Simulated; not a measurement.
Input:

Input:
```yaml
crystal:
  periodic: [false, false, false]
  atoms:
    - {symbol: C, position_ang: [-0.02435103, 0.01582527, 0.01491278]}
    - {symbol: O, position_ang: [1.26764351, -0.21732244, 0.03709485]}
    - {symbol: H, position_ang: [-0.77402085, -0.79714079, -0.00676585]}
    - {symbol: H, position_ang: [-0.44274909, 1.03950702, -0.00707028]}
basis:
  gaussian:
    orbitals: def2-TZVP
hamiltonian:
  xc: b3lyp
  dispersion: d3bj
total_charge: -1
magnetization: {spin_polarized: true, initial_magnetization: 1}
relax: {f_tol: 0.002, max_steps: 150}
```

Task: What final total energy does it print?

Result: -114.52135 Eh (B3LYP-D3(BJ)/def2-TZVP). The basis has 74 functions.
